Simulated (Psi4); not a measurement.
# C3HN+ (SMILES [CH+]=[C]C#N): U-r2SCAN/cc-pVTZ (sweep point 7)

What is the vertical doublet–quartet gap of C3HN+ at U-r2SCAN/cc-pVTZ (sweep point 7)? 

The calculation is run with Psi4 1.11.

4 further runs of the same task are left out: 4 set aside as unsound or not needed.

## 1. The structure to begin with

The species is C3HN+ (5 atoms), meant as a doublet with charge +1. SMILES: `[CH+]=[C]C#N`. Geometry: relaxed at GFN2-xTB.

Bond lengths: C1–C2 1.225 Å, C2–C3 1.354 Å, C3–N4 1.150 Å, C1–H5 1.070 Å. Angles: C1–C2–C3 179.6°, C2–C3–N4 178.0°, C2–C1–H5 179.1°.

## 2. The energy at U-r2SCAN/cc-pVTZ (sweep point 7)

calc.inp

```
memory 1.6 GB

molecule {
  1 2
  C     -0.88628155     2.16596629    -0.69968999
  C     -0.05916732     0.11177730    -0.02388614
  C      0.86863151    -2.15729245     0.70980003
  N      1.71135488    -4.07755655     1.28287837
  H     -1.63451861     3.95710540    -1.26908337
  units au
  symmetry c1
}

set basis cc-pVTZ
set reference uks
set puream true
set scf_type pk
set dft_radial_points 150
set dft_spherical_points 974
set maxiter 150

result, w = energy('r2scan', return_wfn=True)
print_variables()
```

Started as:

```sh
$ psi4 -n 1 calc.inp calc.out
```

calc.out:

```text
[...]
  Running in c1 symmetry.
[...]
  Nuclear repulsion =   77.149708885889410
[...]
  Multiplicity = 2
[...]
  Nalpha       = 13
  Nbeta        = 12
[...]
    Number of basis functions: 134
[...]
   @UKS iter   1:  -169.01253064217258   -1.97022e-01   3.68795e-03 ADIIS/DIIS
[...]
   @UKS iter  11:  -169.11838616865057   -6.23017e-08   5.83314e-07 DIIS
[...]
   @S^2 Observed:                7.682476435E-01
[...]
    Orbital Energies [Eh]
    ---------------------
    Alpha Occupied:
       1A    -14.492285     2A    -10.424221     3A    -10.418618
       4A    -10.391483     5A     -1.198949     6A     -1.092717
       7A     -0.945396     8A     -0.803792     9A     -0.678452
      10A     -0.656561    11A     -0.621968    12A     -0.605282
      13A     -0.573465
    Alpha Virtual:
      14A     -0.385472    15A     -0.361253    16A     -0.178352
      17A     -0.162338    18A     -0.158331    19A     -0.099812
      20A     -0.066041    21A     -0.000068    22A      0.052884
      23A      0.061161    24A      0.131747    25A      0.140409
[...]
  @UKS Final Energy:  -169.11838616865057
   => Energetics <=
    Nuclear Repulsion Energy =             77.1497088858894102
    One-Electron Energy =                -372.4678992548191445
    Two-Electron Energy =                 149.1915527852400771
    DFT Exchange-Correlation Energy =     -22.9917485849609378
    Empirical Dispersion Energy =           0.0000000000000000
    VV10 Nonlocal Energy =                  0.0000000000000000
    Total Energy =                       -169.1183861686505736
[...]
 Multipole Moments:
 ------------------------------------------------------------------------------------
     Multipole            Electronic (a.u.)      Nuclear  (a.u.)        Total (a.u.)
 ------------------------------------------------------------------------------------
 L = 1.  Multiply by 2.5417464519 to convert [e a0] to [Debye]
 Dipole X            :          0.2366756           -1.0209201           -0.7842445
 Dipole Y            :         -0.6080796            2.4702281            1.8621486
 Dipole Z            :          0.2075649           -0.7917087           -0.5841438
 Magnitude           :                                                    2.1032976
[...]
```

Wall time 91 s (1 thread of Intel Xeon 6975P-C (Granite Rapids), shared host); peak memory 1 GiB.

## 3. The quartet, same level

job.dat

```
memory 1.6 GB

molecule geom {
  1 4
  C     -0.88628155     2.16596629    -0.69968999
  C     -0.05916732     0.11177730    -0.02388614
  C      0.86863151    -2.15729245     0.70980003
  N      1.71135488    -4.07755655     1.28287837
  H     -1.63451861     3.95710540    -1.26908337
  units bohr
  symmetry c1
}

set globals {
  basis                cc-pVTZ
  reference            uks
  puream               true
  scf_type             pk
  dft_radial_points    150
  dft_spherical_points 974
  maxiter              150
}

energy('r2scan')
print_variables()
```

Started as:

```sh
$ psi4 job.dat job.out -n 1
```

job.out:

```text
[...]
  Running in c1 symmetry.
[...]
  Nuclear repulsion =   77.149708885889410
[...]
  Multiplicity = 4
[...]
  Nalpha       = 14
  Nbeta        = 11
[...]
    Number of basis functions: 134
[...]
   @UKS iter   1:  -168.86362972580977   -4.81212e-02   3.51948e-03 DIIS/ADIIS
[...]
   @UKS iter  14:  -168.96530670965780   -2.90363e-08   1.68580e-07 DIIS
[...]
   @S^2 Observed:                3.788856551E+00
[...]
    Orbital Energies [Eh]
    ---------------------
    Alpha Occupied:
       1A    -14.496357     2A    -10.429733     3A    -10.423881
       4A    -10.390223     5A     -1.220273     6A     -1.126011
       7A     -0.947306     8A     -0.806706     9A     -0.695526
      10A     -0.684714    11A     -0.632759    12A     -0.624176
      13A     -0.616973    14A     -0.411201
    Alpha Virtual:
      15A     -0.389296    16A     -0.194909    17A     -0.181055
      18A     -0.174566    19A     -0.106277    20A     -0.076748
      21A     -0.017253    22A      0.037988    23A      0.043143
      24A      0.118915    25A      0.123203    26A      0.131997
[...]
  @UKS Final Energy:  -168.96530670965780
   => Energetics <=
    Nuclear Repulsion Energy =             77.1497088858894102
    One-Electron Energy =                -372.2221054518794858
    Two-Electron Energy =                 149.1586583090012539
    DFT Exchange-Correlation Energy =     -23.0515684526689917
    Empirical Dispersion Energy =           0.0000000000000000
    VV10 Nonlocal Energy =                  0.0000000000000000
    Total Energy =                       -168.9653067096577956
[...]
 Multipole Moments:
 ------------------------------------------------------------------------------------
     Multipole            Electronic (a.u.)      Nuclear  (a.u.)        Total (a.u.)
 ------------------------------------------------------------------------------------
 L = 1.  Multiply by 2.5417464519 to convert [e a0] to [Debye]
 Dipole X            :          0.2667863           -1.0209201           -0.7541338
 Dipole Y            :         -0.6767459            2.4702281            1.7934822
 Dipole Z            :          0.2285224           -0.7917087           -0.5631863
 Magnitude           :                                                    2.0254567
[...]
```

It took 1.9 min on 1 thread of Intel Xeon 6975P-C (Granite Rapids), shared host; peak memory 1 GiB.

## 4. Outcome

Level: U-r2SCAN/cc-pVTZ (sweep point 7).

```
                                        quantity          value
                           doublet: total energy  -169.11839 Eh
     doublet: HOMO energy (highest over α and β)      -15.40 eV
      doublet: LUMO energy (lowest over α and β)      -14.50 eV
                                   doublet: ⟨S²⟩          0.768
                           quartet: total energy  -168.96531 Eh
     quartet: HOMO energy (highest over α and β)      -11.19 eV
                                   quartet: ⟨S²⟩          3.789
vertical energy of the quartet above the doublet       4.166 eV
```

What this shows: At this shape the quartet lies 4.17 eV (402 kJ/mol) above the doublet.
